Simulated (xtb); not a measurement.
H3Si, charge -1, singlet, at the geometry of the source list; xtb 6.7.1 with GFN2-xTB with ALPB(water).

A correct input:

xtb was given this input:
```
$ xtb mol.xyz --gfn 2 --chrg -1 --uhf 0 --alpb water --json

# file mol.xyz
4

Si     0.21403400     0.21403400     0.21403400
H     -0.64210100    -0.64210100     1.07016900
H     -0.64210100     1.07016900    -0.64210100
H      1.07016900    -0.64210100    -0.64210100
```

It converges to -3.44994 Eh.

Edit:
```diff
-H     -0.64210100    -0.64210100     1.07016900
+Hh    -0.64210100   -0.64210100    1.07016900
```

Question: Predict the outcome of the edited job.

Answer: The element symbol of atom 2 was typed as Hh. The program stops before any SCF cycle: `-1- Error: Cannot map symbol to atomic number`.

Edit:
```diff
-H      1.07016900    -0.64210100    -0.64210100
+H     0.47087450   -0.04280650   -0.04280650
```

Question: What does the program do after this edit?

Answer: Atom 4 was placed far too close to atom 1. The run ends without an error, but with the wrong result: 10.71951 Eh against -3.44994 Eh for the correct input (14.17 Eh). Signs: gap 8.82 eV in place of 4.04 eV; gradient norm 73.042 Eh/bohr in place of 0.040 Eh/bohr.

Edit:
```diff
-$ xtb mol.xyz --gfn 2 --chrg -1 --uhf 0 --alpb water --json
+$ xtb mol.xyz --gfn 2 --chrg -1 --uhf 1 --alpb water --json
```

Question: What does the program do after this edit?

Answer: --uhf was given the multiplicity, not the number of unpaired electrons. The program accepts it and gives the same energy as the correct input, -3.44994 Eh, so here the slip does no harm.

Edit:
```diff
-H     -0.64210100    -0.64210100     1.07016900
+H    -0.64210100   -0.64210100
```

Question: What does the program do after this edit?

Answer: The z coordinate of atom 2 was lost. The program stops before any SCF cycle: `-1- Error: Could not parse coordinates from xyz file`.
